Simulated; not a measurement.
# Energy profile

The step: C₂H₂ClF₃ (FCC(F)(F)Cl) → C₂HClF₂ (FC=C(F)Cl) + HF; bonds formed: F1–H8; bonds broken: F1–C2, C5–H8 (atoms numbered as in the saddle structure below).

```xyz
8
angstrom
F -1.7814 0.1575 -0.1927
C 0.0027 -0.6848 0.0904
Cl 0.1035 -1.7212 -1.2197
F -0.3084 -1.2264 1.2197
C 0.5258 0.6360 0.0921
F 1.2591 0.9822 -0.9912
H 0.9532 0.9671 1.0357
H -0.7544 0.8896 -0.0343
```

Electronic energies by CCSD(T) at an estimated basis limit (MP2 extrapolated from triple and quadruple zeta, plus CCSD(T) − MP2 in triple zeta), on PBE0-D4/def2-TZVP structures; C2H2ClF3, closed shell; no counterpoise correction. Computed with an electronic-structure code (basis: def2-TZVPP and def2-QZVPP); correlated methods freeze the cores. Extrapolation: Hartree–Fock as exp(−7.88 √X), correlation as X^−2.97.

Task: Give the profile in kcal/mol, counted from the start structure. (An estimate is asked for; the value comes from the calculation.)

Result: By the calculation:
```csv
point,kcal/mol
start structure,0.00
saddle,78.20
end structure,25.03
"separated: HF (F1, H8; singlet) + C2HClF2 (linked as [F][CH][C]([F])[Cl]; C2, Cl3, F4, C5, F6, H7; singlet)",26.12
```

No T1 diagnostic of these runs exceeds 0.018.

For scale, one of the runs: CCSD(T)/def2-TZVPP, 225 basis functions, launched by `dft run in.yaml --threads 4 --pin off --events-out ev --progress --plain --max-ram 9574MiB`. The run took 2.6 min on 4 CPU threads of a Oxide Virtual Turin-like (shared host), with 4.1 GiB of host memory at its peak.
